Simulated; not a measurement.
## HSiMg, doublet: reading a ladder of total energies

Geometry: a PBE0/def2-TZVP stationary point for this spin, not checked as a minimum.

```xyz
3

Si    0.0000   -0.0633    1.1593
Mg    0.0000    0.0128   -1.3753
H     0.0000    1.4559    0.8620
```

Basis 6-31G. Correlated methods freeze the noble-gas cores, which leaves 7 electrons in 18 orbitals. Prefix R: restricted or restricted open-shell reference. The metal's outer-core shells are frozen, which leaves out core–valence correlation.

Full CI is exact within this basis and frozen core; it isn't the basis-set limit.

RCCSD has a T1 diagnostic of 0.043 and a largest doubles amplitude of 0.22.

Runs differ by some tens of microhartree through their thresholds and, for an open shell, their frozen cores, so steps under 0.03 kcal/mol mean nothing.

```csv
level,total energy (hartree)
RHF,-488.985696
RMP2,-489.049654
RCCSD,-489.076232
RCCSD(T),-489.078908
RCCSDT,-489.079873
RCCSDT(Q),-489.080062
RCCSDTQ,-489.080088
full CI,-489.080096
```

**Question.** What is the correlation energy at full CI, and what share of it do RMP2 and RCCSD recover?

**Answer.** E(corr) = -489.080096 − (-488.985696) = -0.094400 hartree = -2.569 eV. RMP2: -0.063958 / -0.094400 = 67.75 %. RCCSD: -0.090536 / -0.094400 = 95.91 %.

**Question.** By how many kcal/mol does RCCSD(T) miss full CI (1 hartree = 627.509 kcal/mol), and which steps make up the rest?

**Answer.** -489.078908 − (-489.080096) = 0.001188 hartree = 0.75 kcal/mol. Steps: RCCSDT − RCCSD(T) = -0.61, RCCSDT(Q) − RCCSDT = -0.12, RCCSDTQ − RCCSDT(Q) = -0.02, full CI − RCCSDTQ = -0.01 kcal/mol. That is within 1 kcal/mol of the reference in this basis, which itself misses far more of the correlation at the basis-set limit.

Run times: 23 timed runs behind this (inputs of 3 atoms) took 0.63 to 27 s of wall time each (median 3 s), on one thread of Intel Xeon at 2.6 GHz. For example: PBE/6-31G, 1.6 s; PBE0/6-31G, 2.5 s; CCSD(T)/6-31G (2 runs), 2 to 3.1 s each; CCSDT(Q)/6-31G (2 runs), 4.5 to 6.5 s each; CCSDTQ/6-31G (2 runs), 25 to 27 s each. Launch command: `dft run in.yaml --threads 1 --pin off --events-out ev --progress --plain --max-ram 2393MiB`. The times give a sense of scale, and aren't a controlled comparison. The hosts were shared, so the times are rough. The program was a development build.
